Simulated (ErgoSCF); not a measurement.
**[AlH4]− (SMILES [AlH4-]) at 6 levels**

We compute a comparison of 6 runs (HF/STO-3G, HF/3-21G, HF/def2-SVP, B3LYP/6-31G*, PBE0/def2-SVP, CAM-B3LYP/pcseg-2) of [AlH4]−. 

The calculation is run with ErgoSCF 3.8.

3 further runs of the same task are left out: 3 set aside as unsound or not needed.

## 1. The molecule

[AlH4]−: 5 atoms, total charge -1, spin state singlet. As SMILES, `[AlH4-]`. Geometry: a GFN2-xTB relaxation, a rough one for these elements and not checked as a minimum.

Bond lengths: Al1–H2 1.628 Å, Al1–H3 1.628 Å, Al1–H4 1.628 Å, Al1–H5 1.627 Å. Angles: H2–Al1–H3 109.4°, H2–Al1–H4 109.5°, H2–Al1–H5 109.4°, H3–Al1–H4 109.5°, H3–Al1–H5 109.4°, H4–Al1–H5 109.6°.

## 2. The energy at HF/STO-3G (run 1)

Contents of run.inp:

```
set_nthreads(1)
molecule_inline Angstrom
Al    -0.000020     0.000060    -0.001080
H      1.443510    -0.504270     0.556410
H     -1.182970    -0.604500     0.939130
H     -0.203840    -0.517130    -1.530710
H     -0.056670     1.625850     0.036250
EOF
scf.max_number_of_iterations = 120
tmpdir = "."
scf.output_mulliken_pop = 1
scf.use_diagonalization = 1
basis = "STO-3G"
charge = -1
run "HF"
```

The basis set STO-3G is read from a file made from the Basis Set Exchange's data (not shown).

The run is started by

```sh
$ ergo run.inp
```

Standard output:

```text
INMA ERGO version 3.8
INMA reading input from file run.inp
INMA Al (charge=13.0) -0.000038 0.000113 -0.002041
INMA H (charge=1.0) 2.727839 -0.952932 1.051463
INMA H (charge=1.0) -2.235489 -1.142339 1.774699
INMA H (charge=1.0) -0.385202 -0.977234 -2.892623
INMA H (charge=1.0) -0.107091 3.072411 0.068503
INMA  max_number_of_iterations := 120
INMA  output_mulliken_pop := 1
INMA  use_diagonalization := 1
INMA  basis := STO-3G
INMA Basis really set to STO-3G
INMA  charge := -1
INMA running HF
INMA Running HF
INSC SCF_general constructor, number of basis functions: 13
INSC Min internuclear distance:      3.07497 a.u.  =      1.62720 Angstrom
INSC Max internuclear distance:      5.02468 a.u.  =      2.65895 Angstrom
INSC Euclidean norm of overlap matrix =          1.83084884104  (acc 1.49e-08)
INSC Euclidean norm of invCholFactor after truncation =          1.70537816031
INSC Beginning of SCF cycle 1
INSC nuclearEnergy, energy_2el, energy = 18.102884, 91.187801, -202.688303
INSC Energy   1 =       -202.68830294667
INSC maxabs FDS-SDF is     21.7
INDE E_HOMO =         -0.23295906691
INDE E_LUMO =          0.47432973847
INSC Beginning of SCF cycle 2
INSC nuclearEnergy, energy_2el, energy = 18.102884, 128.948765, -240.165756
INSC Energy   2 =       -240.16575560279
INSC maxabs FDS-SDF is    0.366
INSC using DIIS to get combined Fock matrix, number of iters used for DIIS:  2
INDE E_HOMO =          0.07808779244
INDE E_LUMO =          0.94639226926
INSC Beginning of SCF cycle 3
INSC nuclearEnergy, energy_2el, energy = 18.102884, 118.037351, -241.132854
INSC Energy   3 =       -241.13285387094  ( diff     -0.967098268151801 )
INSC maxabs FDS-SDF is   0.0882
INSC using DIIS to get combined Fock matrix, number of iters used for DIIS:  3
INDE E_HOMO =         -0.04217778554
INDE E_LUMO =          0.81367815148
INSC Beginning of SCF cycle 4
INSC nuclearEnergy, energy_2el, energy = 18.102884, 119.137518, -241.147186
INSC Energy   4 =       -241.14718576996  ( diff     -0.014331899022523 )
INSC maxabs FDS-SDF is   0.0036
INSC using DIIS to get combined Fock matrix, number of iters used for DIIS:  4
INDE E_HOMO =         -0.05121113384
INDE E_LUMO =          0.81021632481
INSC Beginning of SCF cycle 5
INSC nuclearEnergy, energy_2el, energy = 18.102884, 119.180553, -241.147236
INSC Energy   5 =       -241.14723606149  ( diff     -0.000050291526520 )
INSC maxabs FDS-SDF is 0.000471
INSC using DIIS to get combined Fock matrix, number of iters used for DIIS:  5
INDE E_HOMO =         -0.05093406273
INDE E_LUMO =          0.80990373531
INSC Beginning of SCF cycle 6
INSC nuclearEnergy, energy_2el, energy = 18.102884, 119.179825, -241.147238
INSC Energy   6 =       -241.14723756356  ( diff     -0.000001502071882 )
INSC maxabs FDS-SDF is 1.21e-05
INSC using DIIS to get combined Fock matrix, number of iters used for DIIS:  6
INDE E_HOMO =         -0.05093777433
INDE E_LUMO =          0.80991019697
INSC Beginning of SCF cycle 7
INSC nuclearEnergy, energy_2el, energy = 18.102884, 119.179813, -241.147238
INSC Energy   7 =       -241.14723756462  ( diff     -0.000000001060243 )
INSC maxabs FDS-SDF is 6.99e-07
INSC using DIIS to get combined Fock matrix, number of iters used for DIIS:  7
INDE E_HOMO =         -0.05093833278
INDE E_LUMO =          0.80991019196
INSC Beginning of SCF cycle 8
INSC nuclearEnergy, energy_2el, energy = 18.102884, 119.179819, -241.147238
INSC Energy   8 =       -241.14723756462  ( diff     -0.000000000001023 )
INSC maxabs FDS-SDF is 1.32e-08
RESC CONVERGED after   8 iterations.
RESC FINAL ENERGY:       -241.14723756462
TISC Main SCF loop took      0.11 usr cpu s       0.00 sys cpu s       0.14 wall s
INSC SCF: dipole_moment_x [atomic units] =      -0.00007874
INSC SCF: dipole_moment_y [atomic units] =       0.00023208
INSC SCF: dipole_moment_z [atomic units] =      -0.00343722
INSC Sum of Mulliken charges (electrons):      18.0000000
INSC Mulliken charge of atom 0 =       0.6821980
INSC Mulliken charge of atom 1 =      -0.4206333
INSC Mulliken charge of atom 2 =      -0.4206703
INSC Mulliken charge of atom 3 =      -0.4203804
INSC Mulliken charge of atom 4 =      -0.4205141
INSC Sum of Mulliken atomic charges:      -1.0000000
```

Wall time 0.46 s (1 thread of AMD EPYC 9R45 (Zen 5), shared host); peak memory 0.27 GiB.

## 3. A single-point energy at HF/3-21G (run 2)

Contents of job.ego:

```
# single point, AlH4
set_nthreads("env")
molecule_inline
Al    -0.00003779     0.00011338    -0.00204090
H      2.72783856    -0.95293219     1.05146251
H     -2.23548931    -1.14233944     1.77469850
H     -0.38520177    -0.97723407    -2.89262268
H     -0.10709078     3.07241122     0.06850257
EOF
scf.use_diagonalization = 1
spin_polarization = 0
scf.output_mulliken_pop = 1
charge = -1
basis = "3-21G"
tmpdir = "."
scf.max_number_of_iterations = 120
run "HF"
```

The basis set 3-21G is read from a file made from the Basis Set Exchange's data (not shown).

The run is started by

```sh
$ ergo job.ego
```

Standard output:

```text
[...]
INSC SCF_general constructor, number of basis functions: 21
[...]
INSC Energy   1 =       -145.59774437291
[...]
INDE E_LUMO =          0.35889936085
[...]
INSC Energy   9 =       -242.87626398090  ( diff     -0.000000000045247 )
[...]
RESC CONVERGED after   9 iterations.
RESC FINAL ENERGY:       -242.87626398090
[...]
INSC SCF: dipole_moment_x [atomic units] =      -0.00007099
INSC SCF: dipole_moment_y [atomic units] =       0.00024843
INSC SCF: dipole_moment_z [atomic units] =      -0.00284239
[...]
```

Run time: 0.5 s. Hardware: 1 thread of AMD EPYC 9R45 (Zen 5), shared host; peak memory 0.27 GiB.

Runs 3 to 4 aren't shown in full; the table further down has their settings and results.

## 4. The energy at PBE0/def2-SVP (run 5)

Contents of input.ego:

```
set_nthreads("env")
molecule_inline
Al  -0.00003779   0.00011338  -0.00204090
H    2.72783856  -0.95293219   1.05146251
H   -2.23548931  -1.14233944   1.77469850
H   -0.38520177  -0.97723407  -2.89262268
H   -0.10709078   3.07241122   0.06850257
EOF
XC.angint = 41
charge = -1
scf.use_diagonalization = 1
XC.radint = 1e-11
XC.sparse_mode = 0
tmpdir = "."
basis = "def2-SVP"
scf.max_number_of_iterations = 120
scf.output_mulliken_pop = 1
run "PBE0"
```

The basis set def2-SVP is read from a file made from the Basis Set Exchange's data (not shown).

The run is started by

```sh
$ ergo input.ego
```

Standard output:

```text
[...]
INDF Weighted mixed functional:
[...]
INSC Energy   1 =        -94.08718692505
[...]
INDE E_LUMO =          0.25595615610
[...]
INSC Energy  11 =       -244.63600224385  ( diff     -0.000000000001421 )
[...]
RESC CONVERGED after  11 iterations.
RESC FINAL ENERGY:       -244.63600224385
[...]
INSC SCF: dipole_moment_x [atomic units] =      -0.00005914
INSC SCF: dipole_moment_y [atomic units] =       0.00025850
INSC SCF: dipole_moment_z [atomic units] =      -0.00198087
[...]
```

Run time: 2.5 s. Hardware: 1 thread of AMD EPYC 9R45 (Zen 5), shared host; peak memory 0.27 GiB.

## 5. The energy at CAM-B3LYP/pcseg-2 (run 6)

Contents of ergo.in:

```
# AlH4
set_nthreads("env")
molecule_inline Angstrom
Al      -0.000020       0.000060      -0.001080
H        1.443510      -0.504270       0.556410
H       -1.182970      -0.604500       0.939130
H       -0.203840      -0.517130      -1.530710
H       -0.056670       1.625850       0.036250
EOF
charge = -1
tmpdir = "."
XC.sparse_mode = 0
scf.output_mulliken_pop = 1
scf.max_number_of_iterations = 120
XC.angint = 41
scf.use_diagonalization = 1
basis = "pcseg-2"
XC.radint = 1e-11
run "Camb3lyp"
```

The basis set pcseg-2 is read from a file made from the Basis Set Exchange's data (not shown).

The run is started by

```sh
$ ergo ergo.in
```

Standard output:

```text
[...]
INSC SCF_general constructor, number of basis functions: 90
[...]
INSC Energy   1 =        -42.95363550929
[...]
INDE E_LUMO =          0.22088883367
[...]
INSC Energy  11 =       -244.86333965050  ( diff     -0.000000000011084 )
[...]
RESC CONVERGED after  11 iterations.
RESC FINAL ENERGY:       -244.86333965050
[...]
INSC SCF: dipole_moment_x [atomic units] =      -0.00006997
INSC SCF: dipole_moment_y [atomic units] =       0.00030212
INSC SCF: dipole_moment_z [atomic units] =      -0.00242705
[...]
```

Wall time 27 s (1 thread of AMD EPYC 9R45 (Zen 5), shared host); peak memory 0.27 GiB.

## 6. The series

```
run                               level  integration grid  radint  energy (Eh)  wall time
  1                           HF/STO-3G                 –       –  -241.147238     0.46 s
  2                            HF/3-21G                 –       –  -242.876264      0.5 s
  3                         HF/def2-SVP                 –       –  -244.157601      1.4 s
  4  B3LYP/6-31G* (spherical functions)             Turbo   1e-11  -244.849292      1.8 s
  5                       PBE0/def2-SVP             Turbo   1e-11  -244.636002      2.5 s
  6                   CAM-B3LYP/pcseg-2             Turbo   1e-11  -244.863340       27 s
```

## 7. Outcome

| quantity | value |
| --- | --- |
| run 6: total energy | -244.86334 Eh |

**Reading.** Totals of different functionals can't be ranked against each other. In run 1 the basis is minimal, so the values are rough. All runs together took 34 s, the longest 27 s.
